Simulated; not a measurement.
Input:

Input:
```yaml
crystal:
  periodic: [false, false, false]
  atoms:
    - {symbol: H, position_ang: [-0.00000000, -0.00000000, -0.37201156]}
    - {symbol: H, position_ang: [0.00000000, 0.00000000, 0.37201156]}
basis:
  gaussian:
    orbitals: def2-TZVPD
hamiltonian:
  xc: {name: SVWN5}
magnetization: {spin_polarized: true, initial_magnetization: 2}
```

Q: Which total energy does the run end on?

A: -0.75614 Eh (SVWN5/def2-TZVPD). The basis has 18 functions.

This state (charge 0, triplet) is run at the relaxed geometry of the species with charge 0 and multiplicity 1, and is a spin state other than that species' own.
